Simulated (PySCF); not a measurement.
# C₅H₇F: core binding energies at several levels of theory, part 2 of 4

PySCF 2.14.0. Atoms count from 0.

### 5 Core-electron binding energies: PBE0, X2C

What the job is given:

```
{"job": {"kind": "xps", "xc": "PBE0"}, "charge": 0, "multiplicity": 1}
C      2.118192     1.226959     1.046309
C      1.350857     0.796406     0.037401
C      0.115338     0.054290     0.213163
F     -0.211330    -0.184473     1.492570
C     -0.682600    -0.386566    -0.770589
C     -1.948187    -1.143853    -0.574513
H      3.038816     1.781970     0.855967
H      1.841800     1.033808     2.085338
H      1.632714     0.992067    -1.001392
H     -0.359428    -0.158960    -1.790150
H     -2.812763    -0.580978    -0.965508
H     -2.127977    -1.352494     0.488269
H     -1.925998    -2.102736    -1.118318
```

Level: delta-SCF UKS PBE0, pcX-2 on the ionised atom, pcseg-1 elsewhere, spin-free X2C.

What it wrote:

```text
ground state, core basis on atom 0 (C), 150 functions
  cycle   1  E = -294.28538512  |g| = 4.51e-01
  cycle   2  E = -294.26513561  |g| = 5.69e-01
  cycle   3  E = -294.32792446  |g| = 8.43e-02
  cycle   4  E = -294.32944058  |g| = 3.05e-02
  cycle   5  E = -294.32966676  |g| = 8.89e-03
  cycle   6  E = -294.32968312  |g| = 3.06e-03
  cycle   7  E = -294.32968474  |g| = 8.83e-04
  cycle   8  E = -294.32968466  |g| = 1.80e-04
  E(ground) = -294.33017727 Eh
hole in C 1s of atom 0
  cycle   1  E = -283.10388321  |g| = 1.51e+00
  cycle   2  E = -282.34178189  |g| = 1.81e+00
  cycle   3  E = -283.57235362  |g| = 4.51e-01
  cycle   4  E = -283.63468208  |g| = 2.96e-01
  cycle   5  E = -283.68451657  |g| = 7.20e-02
  cycle   6  E = -283.68680764  |g| = 2.30e-02
  cycle   7  E = -283.68709272  |g| = 5.28e-03
  cycle   8  E = -283.68712675  |g| = 2.91e-03
  cycle   9  E = -283.68714521  |g| = 1.75e-03
  cycle  10  E = -283.68715902  |g| = 6.64e-04
  cycle  11  E = -283.68716048  |g| = 4.13e-04
  E(ion) = -283.68766174 Eh   <S^2> = 0.7833   hole on atom = 1.000   binding energy = 289.598 eV
ground state, core basis on atom 1 (C), 150 functions
  cycle   1  E = -294.33077295  |g| = 5.97e-02
  cycle   2  E = -294.33062904  |g| = 3.00e-02
  cycle   3  E = -294.33060364  |g| = 3.15e-02
  cycle   4  E = -294.33085937  |g| = 2.34e-03
  cycle   5  E = -294.33085882  |g| = 4.03e-04
  E(ground) = -294.33122298 Eh
hole in C 1s of atom 1
  cycle   1  E = -283.09291089  |g| = 1.52e+00
  cycle   2  E = -282.55511089  |g| = 1.73e+00
  cycle   3  E = -283.60007847  |g| = 3.60e-01
  cycle   4  E = -283.64149272  |g| = 1.88e-01
  cycle   5  E = -283.65626141  |g| = 3.93e-02
  cycle   6  E = -283.65695258  |g| = 1.20e-02
  cycle   7  E = -283.65708448  |g| = 5.99e-03
  cycle   8  E = -283.65715315  |g| = 4.75e-03
  cycle   9  E = -283.65724762  |g| = 2.53e-03
  cycle  10  E = -283.65732101  |g| = 1.90e-03
  cycle  11  E = -283.65733115  |g| = 8.46e-04
  cycle  12  E = -283.65733593  |g| = 3.57e-04
  E(ion) = -283.65765711 Eh   <S^2> = 0.8070   hole on atom = 1.000   binding energy = 290.443 eV
ground state, core basis on atom 2 (C), 150 functions
  cycle   1  E = -294.33545994  |g| = 6.28e-02
  cycle   2  E = -294.33539083  |g| = 3.24e-02
  cycle   3  E = -294.33549392  |g| = 2.38e-02
  cycle   4  E = -294.33560875  |g| = 4.48e-03
  cycle   5  E = -294.33561225  |g| = 4.60e-04
  E(ground) = -294.33583692 Eh
hole in C 1s of atom 2
  cycle   1  E = -283.03179343  |g| = 1.52e+00
  cycle   2  E = -282.21339665  |g| = 1.97e+00
  cycle   3  E = -283.52863836  |g| = 4.02e-01
  cycle   4  E = -283.57676271  |g| = 2.17e-01
  cycle   5  E = -283.59574074  |g| = 5.34e-02
  cycle   6  E = -283.59691482  |g| = 2.01e-02
  cycle   7  E = -283.59717628  |g| = 6.46e-03
  cycle   8  E = -283.59724445  |g| = 4.01e-03
  cycle   9  E = -283.59730375  |g| = 2.37e-03
  cycle  10  E = -283.59733479  |g| = 1.84e-03
  cycle  11  E = -283.59734282  |g| = 6.88e-04
  cycle  12  E = -283.59734483  |g| = 3.42e-04
  E(ion) = -283.59754157 Eh   <S^2> = 0.7958   hole on atom = 1.000   binding energy = 292.204 eV
ground state, core basis on atom 3 (F), 150 functions
  cycle   1  E = -294.37909396  |g| = 1.11e-01
  cycle   2  E = -294.37884829  |g| = 5.52e-02
  cycle   3  E = -294.37890640  |g| = 5.12e-02
  cycle   4  E = -294.37930262  |g| = 5.15e-03
  cycle   5  E = -294.37930978  |g| = 7.76e-04
  cycle   6  E = -294.37930951  |g| = 2.05e-04
  E(ground) = -294.37990134 Eh
hole in F 1s of atom 3
  cycle   1  E = -268.04320622  |g| = 2.60e+00
  cycle   2  E = -268.04660311  |g| = 2.07e+00
  cycle   3  E = -268.87926595  |g| = 4.08e-01
  cycle   4  E = -268.88841299  |g| = 3.47e-01
  cycle   5  E = -268.95071351  |g| = 2.99e-02
  cycle   6  E = -268.95102854  |g| = 1.79e-02
  cycle   7  E = -268.95119742  |g| = 4.59e-03
  cycle   8  E = -268.95120737  |g| = 1.39e-03
  cycle   9  E = -268.95120812  |g| = 3.56e-04
  E(ion) = -268.95169297 Eh   <S^2> = 0.7554   hole on atom = 1.000   binding energy = 691.937 eV
ground state, core basis on atom 4 (C), 150 functions
  cycle   1  E = -294.32997544  |g| = 8.75e-02
  cycle   2  E = -294.32892246  |g| = 1.01e-01
  cycle   3  E = -294.33059706  |g| = 2.14e-02
  cycle   4  E = -294.33065868  |g| = 1.20e-02
  cycle   5  E = -294.33069705  |g| = 4.27e-04
  cycle   6  E = -294.33069797  |g| = 5.77e-05
  E(ground) = -294.33113073 Eh
hole in C 1s of atom 4
  cycle   1  E = -283.09942292  |g| = 1.52e+00
  cycle   2  E = -282.36633516  |g| = 1.84e+00
  cycle   3  E = -283.59486395  |g| = 4.11e-01
  cycle   4  E = -283.64842093  |g| = 2.49e-01
  cycle   5  E = -283.67855501  |g| = 6.95e-02
  cycle   6  E = -283.68063145  |g| = 1.77e-02
  cycle   7  E = -283.68082635  |g| = 4.07e-03
  cycle   8  E = -283.68085644  |g| = 2.40e-03
  cycle   9  E = -283.68087199  |g| = 1.57e-03
  cycle  10  E = -283.68088089  |g| = 8.39e-04
  cycle  11  E = -283.68088257  |g| = 4.03e-04
  E(ion) = -283.68130877 Eh   <S^2> = 0.7803   hole on atom = 1.000   binding energy = 289.796 eV
ground state, core basis on atom 5 (C), 150 functions
  cycle   1  E = -294.32796259  |g| = 5.88e-02
  cycle   2  E = -294.32793494  |g| = 1.88e-02
  cycle   3  E = -294.32790229  |g| = 2.14e-02
  cycle   4  E = -294.32801651  |g| = 4.51e-03
  cycle   5  E = -294.32802075  |g| = 2.30e-04
  E(ground) = -294.32848237 Eh
hole in C 1s of atom 5
  cycle   1  E = -283.10466825  |g| = 1.51e+00
  cycle   2  E = -282.78715806  |g| = 1.55e+00
  cycle   3  E = -283.61564266  |g| = 2.92e-01
  cycle   4  E = -283.63692544  |g| = 1.89e-01
  cycle   5  E = -283.65524337  |g| = 2.49e-02
  cycle   6  E = -283.65548964  |g| = 1.19e-02
  cycle   7  E = -283.65555654  |g| = 3.78e-03
  cycle   8  E = -283.65556541  |g| = 1.50e-03
  cycle   9  E = -283.65556802  |g| = 6.94e-04
  cycle  10  E = -283.65556822  |g| = 4.28e-04
  E(ion) = -283.65598843 Eh   <S^2> = 0.7625   hole on atom = 1.000   binding energy = 290.413 eV
```

It took 41 s on 1 thread of Arm Neoverse V2, shared host; peak memory 0.57 GiB.

Binding energies by hole, beside the orbital energy of the ground state; the difference holds orbital relaxation and, for a density functional, its self-interaction error:

| hole | stands for | environment | ΔSCF (eV) | −ε (eV) | ⟨S²⟩ |
| --- | --- | --- | --- | --- | --- |
| C1s on C0 | C0 | terminal =CH2 carbon | 289.60 | 278.5 | 0.783 |
| C1s on C1 | C1 | alkene CH | 290.44 | 278.8 | 0.807 |
| C1s on C2 | C2 | fully substituted alkene carbon | 292.20 | 280.6 | 0.796 |
| F1s on F3 | F3 | vinylic fluorine | 691.94 | 674.9 | 0.755 |
| C1s on C4 | C4 | alkene CH | 289.80 | 278.6 | 0.780 |
| C1s on C5 | C5 | allylic methyl carbon | 290.41 | 278.4 | 0.763 |

### 6 Core-electron binding energies: PBE, X2C

Same as in step 5 but for these lines:

```diff
@@ -1,2 +1,2 @@
-{"job": {"kind": "xps", "xc": "PBE0"}, "charge": 0, "multiplicity": 1}
+{"job": {"kind": "xps", "xc": "PBE"}, "charge": 0, "multiplicity": 1}
 C      2.118192     1.226959     1.046309
```

Method: delta-SCF UKS PBE, pcX-2 on the ionised atom, pcseg-1 elsewhere, spin-free X2C.

What it wrote:

```text
ground state, core basis on atom 0 (C), 150 functions
  cycle   1  E = -294.23677264  |g| = 5.57e-01
  cycle   2  E = -294.14134192  |g| = 8.54e-01
  cycle   3  E = -294.30543873  |g| = 1.65e-01
  cycle   4  E = -294.31201711  |g| = 5.13e-02
  cycle   5  E = -294.31265817  |g| = 1.79e-02
  cycle   6  E = -294.31272115  |g| = 5.69e-03
  cycle   7  E = -294.31272634  |g| = 3.36e-03
  cycle   8  E = -294.31272874  |g| = 7.56e-04
  cycle   9  E = -294.31273014  |g| = 2.03e-04
  E(ground) = -294.31334347 Eh
hole in C 1s of atom 0
  cycle   1  E = -283.10301563  |g| = 1.52e+00
  cycle   2  E = -281.61013972  |g| = 2.20e+00
  cycle   3  E = -283.47215119  |g| = 6.06e-01
  cycle   4  E = -283.48372619  |g| = 5.66e-01
  cycle   5  E = -283.67534359  |g| = 1.31e-01
  cycle   6  E = -283.68257344  |g| = 8.24e-02
  cycle   7  E = -283.68596628  |g| = 1.63e-02
  cycle   8  E = -283.68607949  |g| = 6.08e-03
  cycle   9  E = -283.68609978  |g| = 1.89e-03
  cycle  10  E = -283.68610104  |g| = 8.13e-04
  cycle  11  E = -283.68610200  |g| = 3.73e-04
  E(ion) = -283.68672381 Eh   <S^2> = 0.7712   hole on atom = 1.000   binding energy = 289.165 eV
ground state, core basis on atom 1 (C), 150 functions
  cycle   1  E = -294.31338004  |g| = 7.42e-02
  cycle   2  E = -294.31276820  |g| = 5.23e-02
  cycle   3  E = -294.31222716  |g| = 6.78e-02
  cycle   4  E = -294.31346425  |g| = 1.19e-02
  cycle   5  E = -294.31350142  |g| = 2.65e-03
  cycle   6  E = -294.31350442  |g| = 3.54e-04
  E(ground) = -294.31395251 Eh
hole in C 1s of atom 1
  cycle   1  E = -283.09147121  |g| = 1.53e+00
  cycle   2  E = -281.37131982  |g| = 2.34e+00
  cycle   3  E = -283.37411600  |g| = 6.89e-01
  cycle   4  E = -283.27363306  |g| = 7.65e-01
  cycle   5  E = -283.61820213  |g| = 2.57e-01
  cycle   6  E = -283.65180093  |g| = 1.17e-01
  cycle   7  E = -283.65675856  |g| = 3.13e-02
  cycle   8  E = -283.65722063  |g| = 1.09e-02
  cycle   9  E = -283.65729486  |g| = 3.99e-03
  cycle  10  E = -283.65730602  |g| = 2.08e-03
  cycle  11  E = -283.65731182  |g| = 6.89e-04
  cycle  12  E = -283.65731423  |g| = 5.92e-04
  cycle  13  E = -283.65731485  |g| = 2.23e-04
  E(ion) = -283.65769777 Eh   <S^2> = 0.7725   hole on atom = 1.000   binding energy = 289.971 eV
ground state, core basis on atom 2 (C), 150 functions
  cycle   1  E = -294.31754198  |g| = 7.73e-02
  cycle   2  E = -294.31707627  |g| = 5.46e-02
  cycle   3  E = -294.31711848  |g| = 5.10e-02
  cycle   4  E = -294.31763340  |g| = 1.82e-02
  cycle   5  E = -294.31772469  |g| = 2.78e-03
  cycle   6  E = -294.31772763  |g| = 6.46e-04
  cycle   7  E = -294.31772617  |g| = 2.55e-04
  E(ground) = -294.31802580 Eh
hole in C 1s of atom 2
  cycle   1  E = -283.03205738  |g| = 1.53e+00
  cycle   2  E = -280.64089695  |g| = 2.65e+00
  cycle   3  E = -283.40641006  |g| = 6.31e-01
  cycle   4  E = -283.50043239  |g| = 4.81e-01
  cycle   5  E = -283.58916235  |g| = 1.40e-01
  cycle   6  E = -283.59454568  |g| = 7.47e-02
  cycle   7  E = -283.59746854  |g| = 2.71e-02
  cycle   8  E = -283.59781127  |g| = 8.39e-03
  cycle   9  E = -283.59784417  |g| = 4.12e-03
  cycle  10  E = -283.59785339  |g| = 9.70e-04
  cycle  11  E = -283.59785452  |g| = 5.12e-04
  cycle  12  E = -283.59785408  |g| = 2.43e-04
  E(ion) = -283.59811147 Eh   <S^2> = 0.7733   hole on atom = 1.000   binding energy = 291.704 eV
ground state, core basis on atom 3 (F), 150 functions
  cycle   1  E = -294.36106939  |g| = 1.40e-01
  cycle   2  E = -294.35999278  |g| = 9.57e-02
  cycle   3  E = -294.35969824  |g| = 1.01e-01
  cycle   4  E = -294.36118166  |g| = 2.58e-02
  cycle   5  E = -294.36138653  |g| = 1.25e-03
  cycle   6  E = -294.36138535  |g| = 8.30e-04
  cycle   7  E = -294.36138645  |g| = 2.04e-04
  E(ground) = -294.36215373 Eh
hole in F 1s of atom 3
  cycle   1  E = -268.03089608  |g| = 2.62e+00
  cycle   2  E = -266.27637380  |g| = 2.82e+00
  cycle   3  E = -268.03136472  |g| = 1.26e+00
  cycle   4  E = -268.69767166  |g| = 6.51e-01
  cycle   5  E = -268.79212257  |g| = 4.94e-01
  cycle   6  E = -268.93183473  |g| = 1.47e-01
  cycle   7  E = -268.94238571  |g| = 2.42e-02
  cycle   8  E = -268.94266223  |g| = 1.27e-02
  cycle   9  E = -268.94274637  |g| = 3.59e-03
  cycle  10  E = -268.94275291  |g| = 1.46e-03
  cycle  11  E = -268.94275374  |g| = 2.17e-04
  E(ion) = -268.94337554 Eh   <S^2> = 0.7543   hole on atom = 1.000   binding energy = 691.680 eV
ground state, core basis on atom 4 (C), 150 functions
  cycle   1  E = -294.31255925  |g| = 9.44e-02
  cycle   2  E = -294.30938446  |g| = 1.38e-01
  cycle   3  E = -294.31242173  |g| = 5.43e-02
  cycle   4  E = -294.31281099  |g| = 3.85e-02
  cycle   5  E = -294.31323017  |g| = 1.84e-03
  cycle   6  E = -294.31323057  |g| = 1.07e-03
  cycle   7  E = -294.31322990  |g| = 1.91e-04
  E(ground) = -294.31376394 Eh
hole in C 1s of atom 4
  cycle   1  E = -283.09721268  |g| = 1.53e+00
  cycle   2  E = -281.55362073  |g| = 2.30e+00
  cycle   3  E = -283.49200605  |g| = 5.89e-01
  cycle   4  E = -283.53345466  |g| = 4.97e-01
  cycle   5  E = -283.66634116  |g| = 1.51e-01
  cycle   6  E = -283.67658728  |g| = 5.74e-02
  cycle   7  E = -283.67829266  |g| = 1.32e-02
  cycle   8  E = -283.67834961  |g| = 6.42e-03
  cycle   9  E = -283.67836853  |g| = 1.43e-03
  cycle  10  E = -283.67837021  |g| = 6.08e-04
  cycle  11  E = -283.67837062  |g| = 2.06e-04
  E(ion) = -283.67889812 Eh   <S^2> = 0.7697   hole on atom = 1.000   binding energy = 289.389 eV
ground state, core basis on atom 5 (C), 150 functions
  cycle   1  E = -294.31107379  |g| = 7.28e-02
  cycle   2  E = -294.31095068  |g| = 2.72e-02
  cycle   3  E = -294.31055848  |g| = 4.51e-02
  cycle   4  E = -294.31107307  |g| = 1.45e-02
  cycle   5  E = -294.31113352  |g| = 1.17e-03
  cycle   6  E = -294.31113355  |g| = 4.82e-04
  E(ground) = -294.31170383 Eh
hole in C 1s of atom 5
  cycle   1  E = -283.09979636  |g| = 1.52e+00
  cycle   2  E = -281.97678805  |g| = 2.07e+00
  cycle   3  E = -283.47859618  |g| = 5.45e-01
  cycle   4  E = -283.47654189  |g| = 5.49e-01
  cycle   5  E = -283.64703664  |g| = 1.05e-01
  cycle   6  E = -283.64884678  |g| = 8.62e-02
  cycle   7  E = -283.65256622  |g| = 1.85e-02
  cycle   8  E = -283.65273355  |g| = 5.36e-03
  cycle   9  E = -283.65274381  |g| = 2.72e-03
  cycle  10  E = -283.65274707  |g| = 4.27e-04
  E(ion) = -283.65326341 Eh   <S^2> = 0.7601   hole on atom = 1.000   binding energy = 290.031 eV
```

Run time: 23 s. Hardware: 1 thread of Arm Neoverse V2, shared host; peak memory 0.57 GiB.

The holes in one table. −ε is the ground-state orbital energy:

| hole | stands for | environment | ΔSCF (eV) | −ε (eV) | ⟨S²⟩ |
| --- | --- | --- | --- | --- | --- |
| C1s on C0 | C0 | terminal =CH2 carbon | 289.17 | 269.1 | 0.771 |
| C1s on C1 | C1 | alkene CH | 289.97 | 269.5 | 0.773 |
| C1s on C2 | C2 | fully substituted alkene carbon | 291.70 | 271.2 | 0.773 |
| F1s on F3 | F3 | vinylic fluorine | 691.68 | 660.9 | 0.754 |
| C1s on C4 | C4 | alkene CH | 289.39 | 269.3 | 0.770 |
| C1s on C5 | C5 | allylic methyl carbon | 290.03 | 269.2 | 0.760 |

### 7 X-ray photoelectron lines: HF, X2C

Same as in step 6 but for these lines:

```diff
@@ -1,2 +1,2 @@
-{"job": {"kind": "xps", "xc": "PBE"}, "charge": 0, "multiplicity": 1}
+{"job": {"kind": "xps", "xc": "HF"}, "charge": 0, "multiplicity": 1}
 C      2.118192     1.226959     1.046309
```

Method: delta-SCF UKS HF, pcX-2 on the ionised atom, pcseg-1 elsewhere, spin-free X2C.

What it wrote:

```text
ground state, core basis on atom 0 (C), 150 functions
  cycle   1  E = -292.81756489  |g| = 5.58e-01
  cycle   2  E = -292.89341145  |g| = 2.78e-01
  cycle   3  E = -292.90885993  |g| = 7.83e-02
  cycle   4  E = -292.91065485  |g| = 1.48e-02
  cycle   5  E = -292.91072690  |g| = 3.53e-03
  cycle   6  E = -292.91073371  |g| = 1.12e-03
  cycle   7  E = -292.91073441  |g| = 3.49e-04
  E(ground) = -292.91073441 Eh
hole in C 1s of atom 0
  cycle   1  E = -281.66618964  |g| = 1.49e+00
  cycle   2  E = -281.97004105  |g| = 9.00e-01
  cycle   3  E = -282.24507166  |g| = 1.24e-01
  cycle   4  E = -282.25405600  |g| = 3.86e-02
  cycle   5  E = -282.25553229  |g| = 2.26e-02
  cycle   6  E = -282.25670951  |g| = 1.41e-02
  cycle   7  E = -282.25729972  |g| = 1.05e-02
  cycle   8  E = -282.25783134  |g| = 8.35e-03
  cycle   9  E = -282.25846525  |g| = 6.34e-03
  cycle  10  E = -282.25881154  |g| = 5.45e-03
  cycle  11  E = -282.25909213  |g| = 4.80e-03
  cycle  12  E = -282.25952729  |g| = 3.18e-03
  cycle  13  E = -282.25965162  |g| = 1.69e-03
  cycle  14  E = -282.25967619  |g| = 6.54e-04
  cycle  15  E = -282.25967872  |g| = 2.04e-04
  E(ion) = -282.25967872 Eh   <S^2> = 1.0373   hole on atom = 1.000   binding energy = 289.830 eV
ground state, core basis on atom 1 (C), 150 functions
  cycle   1  E = -292.91251416  |g| = 2.73e-02
  cycle   2  E = -292.91259635  |g| = 5.94e-03
  cycle   3  E = -292.91260396  |g| = 3.51e-03
  cycle   4  E = -292.91260689  |g| = 4.59e-04
  E(ground) = -292.91260689 Eh
hole in C 1s of atom 1
  cycle   1  E = -281.65779080  |g| = 1.50e+00
  cycle   2  E = -281.96716348  |g| = 8.66e-01
  cycle   3  E = -282.21496060  |g| = 1.36e-01
  cycle   4  E = -282.22367062  |g| = 4.15e-02
  cycle   5  E = -282.22501225  |g| = 2.29e-02
  cycle   6  E = -282.22643058  |g| = 1.84e-02
  cycle   7  E = -282.22780086  |g| = 1.65e-02
  cycle   8  E = -282.22942535  |g| = 1.57e-02
  cycle   9  E = -282.23135620  |g| = 1.45e-02
  cycle  10  E = -282.23337748  |g| = 1.29e-02
  cycle  11  E = -282.23480235  |g| = 1.12e-02
  cycle  12  E = -282.23638995  |g| = 6.11e-03
  cycle  13  E = -282.23645452  |g| = 4.65e-03
  cycle  14  E = -282.23660855  |g| = 2.61e-03
  cycle  15  E = -282.23663783  |g| = 8.65e-04
  cycle  16  E = -282.23663547  |g| = 7.77e-04
  cycle  17  E = -282.23663991  |g| = 1.65e-04
  E(ion) = -282.23663991 Eh   <S^2> = 1.3259   hole on atom = 1.000   binding energy = 290.508 eV
ground state, core basis on atom 2 (C), 150 functions
  cycle   1  E = -292.91819655  |g| = 3.63e-02
  cycle   2  E = -292.91840810  |g| = 8.60e-03
  cycle   3  E = -292.91842761  |g| = 4.24e-03
  cycle   4  E = -292.91843201  |g| = 9.29e-04
  cycle   5  E = -292.91843247  |g| = 3.78e-04
  E(ground) = -292.91843247 Eh
hole in C 1s of atom 2
  cycle   1  E = -281.59160735  |g| = 1.50e+00
  cycle   2  E = -281.86381753  |g| = 9.48e-01
  cycle   3  E = -282.15064097  |g| = 1.59e-01
  cycle   4  E = -282.16206937  |g| = 4.91e-02
  cycle   5  E = -282.16383022  |g| = 2.57e-02
  cycle   6  E = -282.16535310  |g| = 1.92e-02
  cycle   7  E = -282.16672719  |g| = 1.61e-02
  cycle   8  E = -282.16839892  |g| = 1.44e-02
  cycle   9  E = -282.17005170  |g| = 1.14e-02
  cycle  10  E = -282.17133791  |g| = 9.82e-03
  cycle  11  E = -282.17202209  |g| = 8.82e-03
  cycle  12  E = -282.17291394  |g| = 6.96e-03
  cycle  13  E = -282.17352969  |g| = 3.72e-03
  cycle  14  E = -282.17364543  |g| = 1.78e-03
  cycle  15  E = -282.17363861  |g| = 1.44e-03
  cycle  16  E = -282.17365238  |g| = 5.42e-04
  cycle  17  E = -282.17365283  |g| = 4.41e-04
  E(ion) = -282.17365283 Eh   <S^2> = 1.2812   hole on atom = 1.000   binding energy = 292.380 eV
ground state, core basis on atom 3 (F), 150 functions
  cycle   1  E = -292.96462392  |g| = 4.08e-02
  cycle   2  E = -292.96475276  |g| = 1.04e-02
  cycle   3  E = -292.96476885  |g| = 5.68e-03
  cycle   4  E = -292.96477404  |g| = 7.92e-04
  cycle   5  E = -292.96477442  |g| = 2.19e-04
  E(ground) = -292.96477442 Eh
hole in F 1s of atom 3
  cycle   1  E = -266.63743951  |g| = 2.56e+00
  cycle   2  E = -267.30581335  |g| = 1.17e+00
  cycle   3  E = -267.53360432  |g| = 8.84e-02
  cycle   4  E = -267.53595168  |g| = 2.57e-02
  cycle   5  E = -267.53629211  |g| = 1.14e-02
  cycle   6  E = -267.53641100  |g| = 3.82e-03
  cycle   7  E = -267.53642567  |g| = 1.31e-03
  cycle   8  E = -267.53642932  |g| = 1.01e-03
  cycle   9  E = -267.53643278  |g| = 9.90e-04
  cycle  10  E = -267.53643391  |g| = 9.98e-04
  cycle  11  E = -267.53642660  |g| = 9.15e-04
  cycle  12  E = -267.53640747  |g| = 6.56e-04
  cycle  13  E = -267.53640434  |g| = 5.55e-04
  cycle  14  E = -267.53640489  |g| = 4.08e-04
  E(ion) = -267.53640489 Eh   <S^2> = 0.7618   hole on atom = 1.000   binding energy = 691.941 eV
ground state, core basis on atom 4 (C), 150 functions
  cycle   1  E = -292.91249159  |g| = 5.93e-02
  cycle   2  E = -292.91284609  |g| = 3.47e-02
  cycle   3  E = -292.91303275  |g| = 3.33e-03
  cycle   4  E = -292.91303600  |g| = 6.87e-04
  cycle   5  E = -292.91303624  |g| = 3.61e-04
  E(ground) = -292.91303624 Eh
hole in C 1s of atom 4
  cycle   1  E = -281.66738228  |g| = 1.50e+00
  cycle   2  E = -281.96071019  |g| = 9.18e-01
  cycle   3  E = -282.24482119  |g| = 1.30e-01
  cycle   4  E = -282.25398265  |g| = 3.87e-02
  cycle   5  E = -282.25535241  |g| = 2.23e-02
  cycle   6  E = -282.25647178  |g| = 1.41e-02
  cycle   7  E = -282.25705428  |g| = 1.04e-02
  cycle   8  E = -282.25757470  |g| = 8.29e-03
  cycle   9  E = -282.25814760  |g| = 6.11e-03
  cycle  10  E = -282.25842719  |g| = 5.30e-03
  cycle  11  E = -282.25866912  |g| = 4.78e-03
  cycle  12  E = -282.25903511  |g| = 3.67e-03
  cycle  13  E = -282.25931688  |g| = 1.96e-03
  cycle  14  E = -282.25934011  |g| = 7.50e-04
  cycle  15  E = -282.25934306  |g| = 3.17e-04
  E(ion) = -282.25934306 Eh   <S^2> = 1.0264   hole on atom = 1.000   binding energy = 289.902 eV
ground state, core basis on atom 5 (C), 150 functions
  cycle   1  E = -292.90894295  |g| = 2.49e-02
  cycle   2  E = -292.90901336  |g| = 4.78e-03
  cycle   3  E = -292.90901959  |g| = 2.37e-03
  cycle   4  E = -292.90902101  |g| = 4.40e-04
  E(ground) = -292.90902101 Eh
hole in C 1s of atom 5
  cycle   1  E = -281.67374254  |g| = 1.49e+00
  cycle   2  E = -282.04189903  |g| = 7.33e-01
  cycle   3  E = -282.21793564  |g| = 1.03e-01
  cycle   4  E = -282.22272134  |g| = 2.75e-02
  cycle   5  E = -282.22333625  |g| = 1.63e-02
  cycle   6  E = -282.22382949  |g| = 8.45e-03
  cycle   7  E = -282.22400684  |g| = 3.47e-03
  cycle   8  E = -282.22403895  |g| = 2.27e-03
  cycle   9  E = -282.22405504  |g| = 1.86e-03
  cycle  10  E = -282.22406822  |g| = 1.84e-03
  cycle  11  E = -282.22407597  |g| = 1.85e-03
  cycle  12  E = -282.22404834  |g| = 1.77e-03
  cycle  13  E = -282.22399796  |g| = 1.61e-03
  cycle  14  E = -282.22396471  |g| = 1.43e-03
  cycle  15  E = -282.22394294  |g| = 1.05e-03
  cycle  16  E = -282.22393444  |g| = 4.98e-04
  E(ion) = -282.22393444 Eh   <S^2> = 0.7916   hole on atom = 1.000   binding energy = 290.756 eV
```

Run time: 28 s. Hardware: 1 thread of Arm Neoverse V2, shared host; peak memory 0.57 GiB.

The holes in one table. −ε is the ground-state orbital energy:

| hole | stands for | environment | ΔSCF (eV) | −ε (eV) | ⟨S²⟩ |
| --- | --- | --- | --- | --- | --- |
| C1s on C0 | C0 | terminal =CH2 carbon | 289.83 (doubtful) | 306.0 | 1.037 |
| C1s on C1 | C1 | alkene CH | 290.51 (doubtful) | 306.3 | 1.326 |
| C1s on C2 | C2 | fully substituted alkene carbon | 292.38 (doubtful) | 308.2 | 1.281 |
| F1s on F3 | F3 | vinylic fluorine | 691.94 | 716.4 | 0.762 |
| C1s on C4 | C4 | alkene CH | 289.90 (doubtful) | 306.0 | 1.026 |
| C1s on C5 | C5 | allylic methyl carbon | 290.76 | 305.7 | 0.792 |

Doubtful: the ion did not converge, its hole moved, or its ⟨S²⟩ is well above 0.75.

(Continued in part 3 of 4.)
